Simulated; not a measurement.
# MP2/6-31G(d) (spherical functions) run of C6H12 (4-methyl-1-pentene)

Aim: the vertical ionisation energy of C6H12 (4-methyl-1-pentene) at MP2/6-31G* (spherical functions), from 2 runs. 

Program for the calculation: unnamed code.

23 further runs of the same task are left out: 23 set aside as unsound or not needed. Runs told in other sessions of the task aren't counted.

## (1) Starting point

The species is C6H12 (18 atoms), meant as a singlet with charge 0. As SMILES, `C=CCC(C)C`. The coordinates come from a PBE0-D4/def2-TZVP relaxation. This is one conformer, not always the lowest.

Some bond lengths: C1–C2 1.326 Å, C2–C3 1.492 Å, C3–C4 1.537 Å, C4–C5 1.522 Å, C4–C6 1.521 Å, C1–H7 1.086 Å, C1–H8 1.084 Å, C2–H9 1.088 Å, C3–H10 1.097 Å, C3–H11 1.095 Å, C4–H12 1.097 Å, C5–H13 1.093 Å, C5–H14 1.094 Å, C5–H15 1.093 Å, C6–H16 1.093 Å, C6–H17 1.093 Å. Some angles: C1–C2–C3 124.9°, C2–C3–C4 114.6°, C3–C4–C5 112.2°, C3–C4–C6 111.5°, C5–C4–C6 111.1°, C1–C2–H9 118.5°, C3–C2–H9 116.6°, C2–C1–H7 121.3°, C2–C1–H8 121.7°, C2–C3–H10 108.9°.

## (2) A single-point energy at MP2/6-31G(d) (spherical functions)

The input, molecule.yaml:

```yaml
basis:
  gaussian: {orbitals: 6-31G_st_-spherical.json}
crystal:
  periodic: [false, false, false]
  atoms:
    - {symbol: C, position_ang: [-0.598400, 0.083620, 2.505530]}
    - {symbol: C, position_ang: [0.304460, -0.007190, 1.538850]}
    - {symbol: C, position_ang: [0.262040, -0.993910, 0.419860]}
    - {symbol: C, position_ang: [0.104050, -0.372110, -0.976910]}
    - {symbol: C, position_ang: [1.264560, 0.546320, -1.333350]}
    - {symbol: C, position_ang: [-1.228550, 0.346760, -1.120500]}
    - {symbol: H, position_ang: [-1.455280, -0.582660, 2.542650]}
    - {symbol: H, position_ang: [-0.514230, 0.820320, 3.296260]}
    - {symbol: H, position_ang: [1.147120, 0.681370, 1.548820]}
    - {symbol: H, position_ang: [1.189020, -1.581000, 0.429080]}
    - {symbol: H, position_ang: [-0.559950, -1.696410, 0.592100]}
    - {symbol: H, position_ang: [0.114000, -1.209600, -1.685410]}
    - {symbol: H, position_ang: [1.275490, 1.437960, -0.700570]}
    - {symbol: H, position_ang: [2.226990, 0.040120, -1.217930]}
    - {symbol: H, position_ang: [1.186800, 0.884930, -2.369440]}
    - {symbol: H, position_ang: [-1.295770, 1.188000, -0.425420]}
    - {symbol: H, position_ang: [-2.066780, -0.322850, -0.909900]}
    - {symbol: H, position_ang: [-1.355550, 0.736340, -2.133740]}
correlation: {method: mp2, frozen_orbitals: {C: 1, H: 0}}
accuracy: high
```

The basis set 6-31G* is read from a file made from the Basis Set Exchange's data (not shown).

On the command line:

```
$ dft run molecule.yaml --threads 1 --pin off --max-ram 3480MiB --events-out events.jsonl --progress --plain --runs-dir runs
```

Standard output:

```text
Warning: RAYON_NUM_THREADS=1 ignored (pool sized by the plan → 1); use --threads N
Functional definition: HF
  name "HF"
  exchange = exact_x
  correlation = 0
2832 factors; integrals over basis functions are off by at most 3.2e-9 eV
mean field evaluation 1: about -6368.8625 eV, gradient 3.3e1 eV
mean field evaluation 2: about -6368.8615 eV, gradient 3.3e1 eV
mean field evaluation 4: about -6372.1046 eV, gradient 3.5e0 eV
mean field evaluation 8: about -6372.1410 eV, gradient 6.8e-5 eV
mean field -6372.14098196 eV, -234.1718618947 hartree, gradient 8.7e-8 eV, S^2 0.000000; 0 other end points of the search recorded, 0 dependent functions left out
6 core orbitals not correlated: weight in the atoms' cores, before any rotation towards them, 1.000 or more for the frozen orbitals, at most 0.000 for the correlated occupied ones
reference -6372.14098196 eV, -234.1718618947 hartree; 18, 18 occupied and 84, 84 virtual orbitals, 2832 factors
second order -21.07525783 eV of doubles, -0.00000000 eV of singles
Total energy: -6393.21623979 eV, -234.9463633345 hartree
```

It took 7.2 s on 1 thread of Arm Neoverse V2, shared host; peak memory 0.4 GiB.

## (3) The doublet cation at the same level

The input, run.yaml:

```yaml
crystal:
  periodic: [false, false, false]
  atoms:
    - {symbol: C, position_ang: [-0.598400, 0.083620, 2.505530]}
    - {symbol: C, position_ang: [0.304460, -0.007190, 1.538850]}
    - {symbol: C, position_ang: [0.262040, -0.993910, 0.419860]}
    - {symbol: C, position_ang: [0.104050, -0.372110, -0.976910]}
    - {symbol: C, position_ang: [1.264560, 0.546320, -1.333350]}
    - {symbol: C, position_ang: [-1.228550, 0.346760, -1.120500]}
    - {symbol: H, position_ang: [-1.455280, -0.582660, 2.542650]}
    - {symbol: H, position_ang: [-0.514230, 0.820320, 3.296260]}
    - {symbol: H, position_ang: [1.147120, 0.681370, 1.548820]}
    - {symbol: H, position_ang: [1.189020, -1.581000, 0.429080]}
    - {symbol: H, position_ang: [-0.559950, -1.696410, 0.592100]}
    - {symbol: H, position_ang: [0.114000, -1.209600, -1.685410]}
    - {symbol: H, position_ang: [1.275490, 1.437960, -0.700570]}
    - {symbol: H, position_ang: [2.226990, 0.040120, -1.217930]}
    - {symbol: H, position_ang: [1.186800, 0.884930, -2.369440]}
    - {symbol: H, position_ang: [-1.295770, 1.188000, -0.425420]}
    - {symbol: H, position_ang: [-2.066780, -0.322850, -0.909900]}
    - {symbol: H, position_ang: [-1.355550, 0.736340, -2.133740]}
basis:
  gaussian:
    orbitals: 6-31G_st_-spherical.json
total_charge: 1
magnetization:
  spin_polarized: true
  initial_magnetization: 1
correlation:
  method: mp2
  frozen_orbitals: {C: 1, H: 0}
accuracy: high
```

The basis set 6-31G* is read from a file made from the Basis Set Exchange's data (not shown).

On the command line:

```
$ dft run run.yaml --threads 1 --pin off --max-ram 3480MiB --events-out events.jsonl --progress --plain --runs-dir runs
```

Standard output:

```text
Warning: RAYON_NUM_THREADS=1 ignored (pool sized by the plan → 1); use --threads N
[... 4 set-up lines as earlier in the session ...]
2832 factors; integrals over basis functions are off by at most 3.2e-9 eV
mean field evaluation 1: about -6359.0860 eV, gradient 2.9e1 eV
mean field evaluation 2: about -6359.0831 eV, gradient 2.9e1 eV
mean field evaluation 4: about -6363.8555 eV, gradient 3.5e0 eV
mean field evaluation 8: about -6364.0062 eV, gradient 9.2e-2 eV
mean field -6364.00595479 eV, -233.8729051604 hartree, gradient 3.1e-8 eV, S^2 0.754892; 0 other end points of the search recorded, 0 dependent functions left out
6 core orbitals not correlated: weight in the atoms' cores, before any rotation towards them, 1.000 or more for the frozen orbitals, at most 0.000 for the correlated occupied ones
reference -6364.00595479 eV, -233.8729051604 hartree; 18, 17 occupied and 84, 85 virtual orbitals, 2832 factors
second order -19.80035498 eV of doubles, -0.00000000 eV of singles
Total energy: -6383.80630978 eV, -234.6005547849 hartree
```

Run time: 9.3 s. Hardware: 1 thread of Arm Neoverse V2, shared host; peak memory 0.5 GiB.

## (4) Summary of results

Level: MP2/6-31G* (spherical functions), 6 core orbitals frozen.

```
                                                   quantity          value
                                singlet C6H12: total energy  -234.94636 Eh
 singlet C6H12: correlation energy (6 core orbitals frozen)     -774.5 mEh
                               doublet cation: total energy  -234.60055 Eh
doublet cation: correlation energy (6 core orbitals frozen)     -727.6 mEh
          doublet cation: ⟨S²⟩ of the reference determinant          0.755
         vertical ionisation energy (to the doublet cation)       9.410 eV
```

The vertical ionisation energy comes to 9.41 eV (908 kJ/mol).
